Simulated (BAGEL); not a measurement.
# C4H5N ((Z)-2-Butenenitrile): RI-MP2/6-31G(d) (density fitting with cc-pvqz-jkfit, spherical functions)

Aim: the energy change on altering one bond length of C4H5N ((Z)-2-Butenenitrile) at RI-MP2/6-31G* (density fitting with cc-pvqz-jkfit, spherical functions), from 2 runs. 

The calculation is run with BAGEL 1.2.2.

## 1. The molecule

C4H5N: 10 atoms, total charge 0, spin state singlet. SMILES: `C/C=C\C#N`. Geometry: relaxed at PBE0-D4/def2-TZVP.

Bond lengths: C1–C2 1.482 Å, C2–C3 1.335 Å, C3–C4 1.422 Å, C4–N5 1.153 Å, C1–H6 1.090 Å, C1–H7 1.094 Å, C1–H8 1.094 Å, C2–H9 1.087 Å, C3–H10 1.084 Å. Some angles: C1–C2–C3 125.9°, C2–C3–C4 122.8°, C3–C4–N5 179.4°, C1–C2–H9 117.0°, C3–C2–H9 117.1°, C2–C1–H6 112.1°, C2–C1–H7 110.3°, C2–C1–H8 110.3°, C2–C3–H10 121.1°, C4–C3–H10 116.1°.

## 2. The energy at RI-MP2/6-31G(d) (density fitting with cc-pvqz-jkfit, spherical functions)

job.json

```json
{ "bagel" : [

{
  "title" : "molecule",
  "basis" : "6-31gs.json",
  "df_basis" : "cc-pvqz-jkfit",
  "angstrom" : "true",
  "geometry" : [
    { "atom" : "C", "xyz" : [   -0.874350,   -0.903410,    0.329390 ] },
    { "atom" : "C", "xyz" : [    0.499540,   -0.370780,    0.490720 ] },
    { "atom" : "C", "xyz" : [    1.000340,    0.703190,   -0.123930 ] },
    { "atom" : "C", "xyz" : [    0.245920,    1.488860,   -1.037750 ] },
    { "atom" : "N", "xyz" : [   -0.355550,    2.133460,   -1.780250 ] },
    { "atom" : "H", "xyz" : [   -1.464900,   -0.309790,   -0.368830 ] },
    { "atom" : "H", "xyz" : [   -0.841030,   -1.937140,   -0.028320 ] },
    { "atom" : "H", "xyz" : [   -1.388710,   -0.925420,    1.295110 ] },
    { "atom" : "H", "xyz" : [    1.158350,   -0.903380,    1.171210 ] },
    { "atom" : "H", "xyz" : [    2.020400,    1.024390,    0.052650 ] }
  ]
},
{ "title" : "hf" },
{ "title" : "mp2", "ncore" : 5 }

]}
```

The basis set 6-31G* is read from a file made from the Basis Set Exchange's data (not shown).

The run is started by

```bash
$ BAGEL_NUM_THREADS=1 BAGEL job.json > job.out
```

What it wrote:

```text
* using 1 threads per process

  ===============================================================
  ===============================================================

  *** Geometry ***

  { "atom" : "C", "xyz" : [     -1.652282,     -1.707197,      0.622457 ] },
  { "atom" : "C", "xyz" : [      0.943994,     -0.700673,      0.927326 ] },
  { "atom" : "C", "xyz" : [      1.890369,      1.328837,     -0.234194 ] },
  { "atom" : "C", "xyz" : [      0.464721,      2.813538,     -1.961063 ] },
  { "atom" : "N", "xyz" : [     -0.671892,      4.031655,     -3.364185 ] },
  { "atom" : "H", "xyz" : [     -2.768260,     -0.585418,     -0.696988 ] },
  { "atom" : "H", "xyz" : [     -1.589316,     -3.660664,     -0.053517 ] },
  { "atom" : "H", "xyz" : [     -2.624282,     -1.748790,      2.447403 ] },
  { "atom" : "H", "xyz" : [      2.188964,     -1.707141,      2.213266 ] },
  { "atom" : "H", "xyz" : [      3.818003,      1.935817,      0.099494 ] },

  Number of auxiliary basis functions:      785

  Since a DF basis is specified, we compute 2- and 3-index integrals:
    o Being stored without compression. Storage requirement is 0.040 GB

  Number of basis functions:       80
  Number of electrons      :       36

    * METHOD: MOLECULE                             0.66

  *** RHF ***

  === Nuclear Repulsion ===
   142.5405303789

      * DIIS with orbital gradients will be used.

  === RHF iteration (6-31gs.json) ===
      0       -208.59499162          0.01990309           0.12
      1       -208.70691442          0.01609423           0.12
      2       -208.80298388          0.00275108           0.11
      3       -208.80689048          0.00077913           0.11
      4       -208.80722628          0.00015750           0.11
      5       -208.80724499          0.00006415           0.12
      6       -208.80724740          0.00002863           0.12
      7       -208.80724800          0.00000574           0.12
      8       -208.80724803          0.00000273           0.11
      9       -208.80724804          0.00000153           0.11
     10       -208.80724804          0.00000075           0.11
     11       -208.80724804          0.00000030           0.11
     12       -208.80724804          0.00000013           0.11
     13       -208.80724804          0.00000008           0.11
     14       -208.80724804          0.00000003           0.11
     15       -208.80724804          0.00000001           0.11
     16       -208.80724804          0.00000001           0.11
    * SCF iteration converged.

    * Permanent dipole moment:
           (   -0.565694,     1.219897,    -1.167981) a.u.

    * METHOD: HF                                   2.17

  *** RHF ***

  === Nuclear Repulsion ===
   142.5405303789

      * DIIS with orbital gradients will be used.

  === RHF iteration (6-31gs.json) ===
      0       -208.80724804          0.00000001           0.12
    * SCF iteration converged.

    * Permanent dipole moment:
           (   -0.565693,     1.219897,    -1.167981) a.u.

  === DF-MP2 calculation ===

    * freezing 5 orbitals
    * 3-index integral transformation done
    * assembly done

      MP2 correlation energy:   -0.6528264363      0.09

      MP2 total energy:       -209.4600744755

    * METHOD: MP2                                  0.34

  ===============================================================
```

Run time: 3.6 s. Hardware: 1 thread of Arm Neoverse V2, shared host; peak memory 0.15 GiB.

## 3. The distorted shape

calc.json

```json
{ "bagel": [

{
  "title": "molecule",
  "basis": "6-31gs.json",
  "df_basis": "cc-pvqz-jkfit",
  "angstrom": "true",
  "geometry": [
    { "atom": "C", "xyz": [      -0.497134,      -1.296251,       0.786307 ] },
    { "atom": "C", "xyz": [       0.876756,      -0.763621,       0.947637 ] },
    { "atom": "C", "xyz": [       1.377556,       0.310349,       0.332987 ] },
    { "atom": "C", "xyz": [       0.245920,       1.488860,      -1.037750 ] },
    { "atom": "N", "xyz": [      -0.355550,       2.133460,      -1.780250 ] },
    { "atom": "H", "xyz": [      -1.087684,      -0.702631,       0.088087 ] },
    { "atom": "H", "xyz": [      -0.463814,      -2.329981,       0.428597 ] },
    { "atom": "H", "xyz": [      -1.011494,      -1.318261,       1.752027 ] },
    { "atom": "H", "xyz": [       1.535566,      -1.296221,       1.628127 ] },
    { "atom": "H", "xyz": [       2.397616,       0.631549,       0.509567 ] }
  ]
},

{
  "title": "hf"
},

{
  "title": "mp2",
  "ncore": 5
}

]}
```

The basis set 6-31G* is read from a file made from the Basis Set Exchange's data (not shown).

The run is started by

```bash
$ BAGEL_NUM_THREADS=1 BAGEL calc.json > calc.out
```

What it wrote:

```text
* using 1 threads per process

  ===============================================================
  ===============================================================

  *** Geometry ***

  { "atom" : "C", "xyz" : [     -0.939447,     -2.449559,      1.485905 ] },
  { "atom" : "C", "xyz" : [      1.656829,     -1.443035,      1.790774 ] },
  { "atom" : "C", "xyz" : [      2.603204,      0.586475,      0.629254 ] },
  { "atom" : "C", "xyz" : [      0.464721,      2.813538,     -1.961063 ] },
  { "atom" : "N", "xyz" : [     -0.671892,      4.031655,     -3.364185 ] },
  { "atom" : "H", "xyz" : [     -2.055425,     -1.327780,      0.166460 ] },
  { "atom" : "H", "xyz" : [     -0.876481,     -4.403026,      0.809931 ] },
  { "atom" : "H", "xyz" : [     -1.911447,     -2.491152,      3.310851 ] },
  { "atom" : "H", "xyz" : [      2.901799,     -2.449503,      3.076714 ] },
  { "atom" : "H", "xyz" : [      4.530838,      1.193455,      0.962942 ] },

  Number of auxiliary basis functions:      785

  Since a DF basis is specified, we compute 2- and 3-index integrals:
    o Being stored without compression. Storage requirement is 0.040 GB

  Number of basis functions:       80
  Number of electrons      :       36

    * METHOD: MOLECULE                             0.66

  *** RHF ***

  === Nuclear Repulsion ===
   130.4962921678

      * DIIS with orbital gradients will be used.

  === RHF iteration (6-31gs.json) ===
      0       -208.45064391          0.02138991           0.12
      1       -208.54738623          0.01820783           0.12
      2       -208.67814991          0.00309855           0.12
      3       -208.68441355          0.00085298           0.12
      4       -208.68502965          0.00023749           0.12
      5       -208.68509937          0.00009593           0.12
      6       -208.68510599          0.00004560           0.12
      7       -208.68510763          0.00001087           0.12
      8       -208.68510778          0.00000529           0.12
      9       -208.68510781          0.00000249           0.12
     10       -208.68510782          0.00000134           0.12
     11       -208.68510782          0.00000049           0.12
     12       -208.68510782          0.00000025           0.12
     13       -208.68510782          0.00000015           0.12
     14       -208.68510782          0.00000006           0.12
     15       -208.68510782          0.00000003           0.12
     16       -208.68510782          0.00000002           0.12
     17       -208.68510782          0.00000001           0.12
    * SCF iteration converged.

    * Permanent dipole moment:
           (   -0.956093,     1.702054,    -1.698718) a.u.

    * METHOD: HF                                   2.39

  *** RHF ***

  === Nuclear Repulsion ===
   130.4962921678

      * DIIS with orbital gradients will be used.

  === RHF iteration (6-31gs.json) ===
      0       -208.68510782          0.00000000           0.11
    * SCF iteration converged.

    * Permanent dipole moment:
           (   -0.956094,     1.702054,    -1.698718) a.u.

  === DF-MP2 calculation ===

    * freezing 5 orbitals
    * 3-index integral transformation done
    * assembly done

      MP2 correlation energy:   -0.6587233057      0.09

      MP2 total energy:       -209.3438311238

    * METHOD: MP2                                  0.32

  ===============================================================
```

Wall time 3.6 s (1 thread of Arm Neoverse V2, shared host); peak memory 0.15 GiB.

## 4. Outcome

Level: RI-MP2/6-31G* (density fitting with cc-pvqz-jkfit, spherical functions), 5 core orbitals frozen.

```
                                                         quantity          value
                                        first shape: total energy  -209.46007 Eh
         first shape: correlation energy (5 core orbitals frozen)     -652.8 mEh
                                    distorted shape: total energy  -209.34383 Eh
     distorted shape: correlation energy (5 core orbitals frozen)     -658.7 mEh
energy change with the C3–C4 bond stretched from 1.422 to 2.133 Å       3.163 eV
```

In words: With the C3–C4 bond stretched from 1.422 to 2.133 Å the energy rises by 3.16 eV (73 kcal/mol). The first shape isn't relaxed at this level, so the change isn't measured from a minimum. A restricted reference can't describe the breaking bond well at this length.
